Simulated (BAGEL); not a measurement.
**C2H3 (SMILES [CH]=C) at UHF/STO-3G (density fitting with qzvpp-jkfit)**

What is the vertical ionisation energy of C2H3 at UHF/STO-3G (density fitting with qzvpp-jkfit)? 

The calculation is run with BAGEL 1.2.2.

**1. The system as given**

The species is C2H3 (5 atoms), meant as a doublet with charge 0. SMILES: `[CH]=C`. The shape is that of a GFN2-xTB optimisation.

Bond lengths: C1–C2 1.288 Å, C1–H3 1.065 Å, C2–H4 1.094 Å, C2–H5 1.082 Å. Angles: C1–C2–H4 124.3°, C1–C2–H5 122.2°, C2–C1–H3 139.3°, H4–C2–H5 113.5°.

**2. A single-point energy at UHF/STO-3G (density fitting with qzvpp-jkfit)**

input.json

```json
{ "bagel" : [

{
  "title" : "molecule",
  "basis" : "sto-3g",
  "df_basis" : "qzvpp-jkfit",
  "angstrom" : true,
  "geometry" : [
    { "atom" : "C", "xyz" : [    0.488520,   -0.426400,    0.565940 ] },
    { "atom" : "C", "xyz" : [   -0.135750,    0.376760,   -0.223760 ] },
    { "atom" : "H", "xyz" : [    0.488770,   -1.456780,    0.834720 ] },
    { "atom" : "H", "xyz" : [   -0.941450,    0.075310,   -0.899950 ] },
    { "atom" : "H", "xyz" : [    0.099910,    1.431120,   -0.276960 ] }
  ]
},
{
  "title" : "uhf",
  "nopen" : 1
},
{
  "title" : "print",
  "file" : "orbitals.molden",
  "orbitals" : true
}

]}
```

Started as:

```bash
$ BAGEL_NUM_THREADS=1 BAGEL input.json > input.out
```

Output:

```text
* using 1 threads per process

  ===============================================================
  ===============================================================

  *** Geometry ***

  { "atom" : "C", "xyz" : [      0.923169,     -0.805779,      1.069472 ] },
  { "atom" : "C", "xyz" : [     -0.256530,      0.711973,     -0.422845 ] },
  { "atom" : "H", "xyz" : [      0.923641,     -2.752915,      1.577392 ] },
  { "atom" : "H", "xyz" : [     -1.779083,      0.142315,     -1.700659 ] },
  { "atom" : "H", "xyz" : [      0.188803,      2.704425,     -0.523379 ] },

  Number of auxiliary basis functions:      204

  Since a DF basis is specified, we compute 2- and 3-index integrals:
    o Being stored without compression. Storage requirement is 0.000 GB

  Number of basis functions:       13
  Number of electrons      :       15

    * METHOD: MOLECULE                             0.02

  *** Open-shell HF ***

  === Nuclear Repulsion ===
    28.7401585477

      * DIIS with orbital gradients will be used.

  === UHF iteration (sto-3g) ===
      0        -76.38975159          0.02925434           0.00
      1        -76.41350468          0.01118808           0.00
      2        -76.41764175          0.00483931           0.00
      3        -76.41945821          0.00226759           0.00
      4        -76.42105712          0.00052167           0.00
      5        -76.42324238          0.00030254           0.00
      6        -76.42664192          0.00026898           0.00
      7        -76.42492593          0.00027993           0.00
      8        -76.42613932          0.00025634           0.00
      9        -76.43021864          0.00016210           0.00
     10        -76.43022324          0.00004188           0.00
     11        -76.43023980          0.00002491           0.00
     12        -76.43022818          0.00002936           0.00
     13        -76.43024678          0.00000680           0.00
     14        -76.43024746          0.00000123           0.00
     15        -76.43024746          0.00000022           0.00
     16        -76.43024746          0.00000010           0.00
     17        -76.43024746          0.00000003           0.00
     18        -76.43024746          0.00000001           0.00
    * SCF iteration converged.

    * S^2 (UHF) is 1.0786

    * Permanent dipole moment:
           (    0.050954,     0.086800,     0.025286) a.u.

    * METHOD: UHF                                  0.02

    * METHOD: PRINT                                0.00

  ===============================================================
```

It took 0.22 s on 1 thread of AMD EPYC 9R45 (Zen 5), shared host.

**3. The singlet cation**

job.json

```json
{ "bagel": [

{
  "title": "molecule",
  "basis": "sto-3g",
  "df_basis": "qzvpp-jkfit",
  "angstrom": true,
  "geometry": [
    { "atom": "C", "xyz": [    0.488520,   -0.426400,    0.565940 ] },
    { "atom": "C", "xyz": [   -0.135750,    0.376760,   -0.223760 ] },
    { "atom": "H", "xyz": [    0.488770,   -1.456780,    0.834720 ] },
    { "atom": "H", "xyz": [   -0.941450,    0.075310,   -0.899950 ] },
    { "atom": "H", "xyz": [    0.099910,    1.431120,   -0.276960 ] }
  ]
},
{ "title": "hf", "charge": 1 },
{ "title": "print", "file": "orbitals.molden", "orbitals": true }

]}
```

Started as:

```bash
$ BAGEL_NUM_THREADS=1 BAGEL job.json > job.out
```

Output:

```text
* using 1 threads per process

  ===============================================================
  ===============================================================

  *** Geometry ***

  { "atom" : "C", "xyz" : [      0.923169,     -0.805779,      1.069472 ] },
  { "atom" : "C", "xyz" : [     -0.256530,      0.711973,     -0.422845 ] },
  { "atom" : "H", "xyz" : [      0.923641,     -2.752915,      1.577392 ] },
  { "atom" : "H", "xyz" : [     -1.779083,      0.142315,     -1.700659 ] },
  { "atom" : "H", "xyz" : [      0.188803,      2.704425,     -0.523379 ] },

  Number of auxiliary basis functions:      204

  Since a DF basis is specified, we compute 2- and 3-index integrals:
    o Being stored without compression. Storage requirement is 0.000 GB

  Number of basis functions:       13
  Number of electrons      :       15

    * METHOD: MOLECULE                             0.02

  *** RHF ***

  === Nuclear Repulsion ===
    28.7401585477

      * DIIS with orbital gradients will be used.

  === RHF iteration (sto-3g) ===
      0        -76.07900165          0.02763933           0.00
      1        -76.11970606          0.01428936           0.00
      2        -76.12750543          0.00413036           0.00
      3        -76.12898582          0.00170749           0.00
      4        -76.12928105          0.00036890           0.00
      5        -76.12929583          0.00003346           0.00
      6        -76.12929590          0.00000866           0.00
      7        -76.12929590          0.00000258           0.00
      8        -76.12929590          0.00000098           0.00
      9        -76.12929590          0.00000018           0.00
     10        -76.12929590          0.00000012           0.00
     11        -76.12929590          0.00000008           0.00
     12        -76.12929590          0.00000002           0.00
     13        -76.12929590          0.00000001           0.00
    * SCF iteration converged.

    * Permanent dipole moment:
           (   -0.112487,     0.186096,    -0.154175) a.u.

    * METHOD: HF                                   0.02

    * METHOD: PRINT                                0.00

  ===============================================================
```

Wall time 0.2 s (1 thread of AMD EPYC 9R45 (Zen 5), shared host).

**4. What came out**

At UHF/STO-3G (density fitting with qzvpp-jkfit):

```
                                          quantity         value
                        doublet C2H3: total energy  -76.43025 Eh
                       doublet C2H3: dipole moment        0.26 D
                                doublet C2H3: ⟨S²⟩         1.079
                      singlet cation: total energy  -76.12930 Eh
                       singlet cation: HOMO energy     -19.65 eV
                       singlet cation: LUMO energy      -6.10 eV
                     singlet cation: HOMO–LUMO gap      13.55 eV
vertical ionisation energy (to the singlet cation)      8.189 eV
```

What this shows: Removing an electron at fixed nuclei costs 8.19 eV (189 kcal/mol). Only the singlet of the ionised species was computed; a triplet could lie lower. In a minimal basis such a difference can be off by several eV, whatever the method. ⟨S²⟩ (doublet C2H3) is 1.08 where a pure doublet has 0.75: the reference is spin-contaminated.
